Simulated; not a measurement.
Input (B3LYP-D3(BJ)/def2-TZVP):

Input:
```yaml
crystal:
  periodic: [false, false, false]
  atoms:
    - {symbol: N, position_ang: [0.01342490, -0.00536040, -0.32055228]}
    - {symbol: O, position_ang: [1.05220958, 0.29165239, 0.17971679]}
    - {symbol: O, position_ang: [-1.06395637, -0.28696204, 0.10076646]}
basis:
  gaussian:
    orbitals: def2-TZVP
hamiltonian:
  xc: b3lyp
  dispersion: d3bj
magnetization: {spin_polarized: true, initial_magnetization: 1}
phonons: {temperatures: {t_min: 298.15, t_max: 298.15, t_step: 100}}
```

Output:

```
Functional definition: B3LYP
integrals: 0.01 GiB planned
457 factors; their error is unknown
mean field: 0.24 GiB planned
mean field evaluation 1: about -5580.5433 eV, gradient 2.9e1 eV
mean field evaluation 2: about -5575.8011 eV, gradient 4.9e1 eV
mean field evaluation 4: about -5582.8583 eV, gradient 9.6e-1 eV
mean field evaluation 8: about -5582.8817 eV, gradient 1.8e-1 eV
mean field evaluation 16: about -5582.8818 eV, gradient 5.7e-5 eV
mean field -5582.88181686 eV, -205.1671225566 hartree, gradient 5.7e-5 eV, S^2 0.753655; 0 other end points of the search recorded, 0 dependent functions left out
the calculation of the forces begins
reference -5582.88197493 eV, -205.1671283655 hartree; 12, 11 occupied and 81, 82 virtual orbitals, 457 factors
these checks for a lower state are left out or cut short: stability, starts, cluster_reference, orbital_swaps, neighbouring_geometries, increment
integrals: 0.01 GiB planned
457 factors; their error is unknown
mean field: 0.24 GiB planned
mean field -5582.88167126 eV, -205.1671172056 hartree, gradient 1.3e-6 eV, S^2 0.753667; 0 other end points of the search recorded, 0 dependent functions left out
the calculation of the forces begins
reference -5582.88182936 eV, -205.1671230156 hartree; 12, 11 occupied and 81, 82 virtual orbitals, 457 factors
these checks for a lower state are left out or cut short: stability, starts, cluster_reference, orbital_swaps, neighbouring_geometries, increment
integrals: 0.01 GiB planned
457 factors; their error is unknown
mean field: 0.24 GiB planned
mean field evaluation 32: about -5582.8817 eV, gradient 1.3e-6 eV
mean field -5582.88166949 eV, -205.1671171405 hartree, gradient 1.3e-6 eV, S^2 0.753644; 0 other end points of the search recorded, 0 dependent functions left out
the calculation of the forces begins
reference -5582.88182753 eV, -205.1671229483 hartree; 12, 11 occupied and 81, 82 virtual orbitals, 457 factors
these checks for a lower state are left out or cut short: stability, starts, cluster_reference, orbital_swaps, neighbouring_geometries, increment
integrals: 0.01 GiB planned
457 factors; their error is unknown
mean field: 0.24 GiB planned
mean field -5582.88162964 eV, -205.1671156761 hartree, gradient 1.2e-6 eV, S^2 0.753670; 0 other end points of the search recorded, 0 dependent functions left out
the calculation of the forces begins
reference -5582.88178773 eV, -205.1671214859 hartree; 12, 11 occupied and 81, 82 virtual orbitals, 457 factors
these checks for a lower state are left out or cut short: stability, starts, cluster_reference, orbital_swaps, neighbouring_geometries, increment
integrals: 0.01 GiB planned
457 factors; their error is unknown
mean field: 0.24 GiB planned
mean field -5582.88161450 eV, -205.1671151197 hartree, gradient 3.0e-6 eV, S^2 0.753641; 0 other end points of the search recorded, 0 dependent functions left out
the calculation of the forces begins
reference -5582.88177254 eV, -205.1671209277 hartree; 12, 11 occupied and 81, 82 virtual orbitals, 457 factors
these checks for a lower state are left out or cut short: stability, starts, cluster_reference, orbital_swaps, neighbouring_geometries, increment
integrals: 0.01 GiB planned
457 factors; their error is unknown
mean field: 0.24 GiB planned
mean field -5582.88179066 eV, -205.1671215934 hartree, gradient 2.4e-6 eV, S^2 0.753648; 0 other end points of the search recorded, 0 dependent functions left out
the calculation of the forces begins
reference -5582.88194871 eV, -205.1671274016 hartree; 12, 11 occupied and 81, 82 virtual orbitals, 457 factors
these checks for a lower state are left out or cut short: stability, starts, cluster_reference, orbital_swaps, neighbouring_geometries, increment
integrals: 0.01 GiB planned
457 factors; their error is unknown
mean field: 0.24 GiB planned
mean field evaluation 64: about -5582.8818 eV, gradient 1.7e-6 eV
mean field -5582.88179126 eV, -205.1671216157 hartree, gradient 1.7e-6 eV, S^2 0.753663; 0 other end points of the search recorded, 0 dependent functions left out
the calculation of the forces begins
reference -5582.88194935 eV, -205.1671274253 hartree; 12, 11 occupied and 81, 82 virtual orbitals, 457 factors
Total energy: -5582.92340090 eV, -205.1686507418 hartree
Atom 0 at     0.013425    -0.005360    -0.320552 Å, force     0.000007    -0.000003    -0.000173 eV/Å
Atom 1 at     1.052210     0.291652     0.179717 Å, force     0.000600     0.000166     0.000109 eV/Å
Atom 2 at    -1.063956    -0.286962     0.100766 Å, force    -0.000607    -0.000163     0.000064 eV/Å
Dipole moment:     0.002862    -0.001143    -0.068336 e Å
Vibrations: 767.77 1393.79 1697.41 cm⁻¹, zero-point energy 0.239226 eV
```

It need not be the lowest isomer of its formula.
